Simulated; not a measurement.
**SiH₃ (doublet): inputs that go wrong at distance H1–H2 along a hydrogen transfer = 0.928 Å**

2 inputs are run for SiH₃ (doublet) as typed; the log has to tell whether the result can be used and what must change.

Method: the settings change from run to run; program: unnamed code, Gaussian basis.

## 1. What is computed

The geometry derives from fragments relaxed apart (PBE0/def2-TZVP) and kept rigid, so it is no stationary point. A hydrogen atom is moved between rigid fragments.

4 atoms, charge 0, spin multiplicity 2.

Atoms are counted from 1 here; the program's logs count them from 0.

Bond lengths: Si3–H4 1.532 Å.

## 2. Try 1

Contents of in.yaml:

```yaml
crystal:
  periodic: [false, false, false]
  atoms:
    - {symbol: H, position_ang: [-2.683917, 0.047936, 0.000000]}
    - {symbol: H, position_ang: [-1.755917, 0.047936, 0.000000]}
    - {symbol: Si, position_ang: [0.140083, 0.047936, 0.000000]}
    - {symbol: H, position_ang: [0.536518, -1.431577, 0.000000]}
basis:
  gaussian: {orbitals: "6-31++G**"}
magnetization: {spin_polarized: false, initial_magnetization: 1}
hamiltonian: {xc: pbe}
correlation: {method: fic_mrcisd_q, electrons: outside_noble_gas, active_space: {window: {electrons: 3, orbitals: 3}}}
scf: {lower_state_search: light}
```

Run with:

```bash
$ dft run in.yaml --threads 1 --pin off --events-out ev --progress --plain --max-ram 2393MiB
```

The program printed:

```text
Error: invalid value for `correlation.active_space`: it starts from restricted Hartree–Fock orbitals; set hamiltonian.xc: hf without magnetization.spin_polarized
```

Run time: 0.03 s. Hardware: 1 thread of Arm Neoverse V2, shared host.

Diagnosis: The run was refused. An active space is asked on a functional's orbitals. Cure: start from Hartree-Fock.

## 3. Try 2

Contents of in.yaml:

```yaml
crystal:
  periodic: [false, false, false]
  atoms:
    - {symbol: H, position_ang: [-2.683917, 0.047936, 0.000000]}
    - {symbol: H, position_ang: [-1.755917, 0.047936, 0.000000]}
    - {symbol: Si, position_ang: [0.140083, 0.047936, 0.000000]}
    - {symbol: H, position_ang: [0.536518, -1.431577, 0.000000]}
basis:
  gaussian: {orbitals: cc-pVDZ}
magnetization: {spin_polarized: false, initial_magnetization: 1}
correlation: {method: mp4, electrons: outside_noble_gas}
output: {forces: true}
```

Launched as before.

The program printed:

```text
Error: YAML parse error: error: line 11 column 23: unknown variant `mp4`, expected one of mp2, rpa, ccsd, ccsd_t, bccd, bccd_t, ccsdt, ccsdt_q, ccsdt_q_b, ccsdtq, fci, sc_nevpt2, fic_nevpt4_sd, fic_mrcisd_q, fic_mrcisd_q_relaxed
  --> <input>:11:23
   |
 9 |   gaussian: {orbitals: cc-pVDZ}
10 | magnetization: {spin_polarized: false, initial_magnetization: 1}
11 | correlation: {method: mp4, electrons: outside_noble_gas}
   |                       ^ unknown variant `mp4`, expected one of mp2, rpa, ccsd, ccsd_t, bccd, bccd_t, ccsdt, ccsdt_q, ccsdt_q_b, ccsdtq, fci, sc_nevpt2, fic_nevpt4_sd, fic_mrcisd_q, fic_mrcisd_q_relaxed
12 | output: {forces: true}
   |
```

Run time: 0.03 s. Hardware: 1 thread of Arm Neoverse V2, shared host.

Diagnosis: The run was refused. The method's name isn't one that the program knows. Fix: name one from the list in the message.

## 4. How the runs ended

```csv
try,level,ended,cause,time
1,"MRCISD+Q(3,3)/6-31++G**",refused,an active space is asked on a functional's orbitals,0.03 s
2,'mp4'/cc-pVDZ,refused,the method's name isn't one that the program knows,0.03 s
```

2 refused.
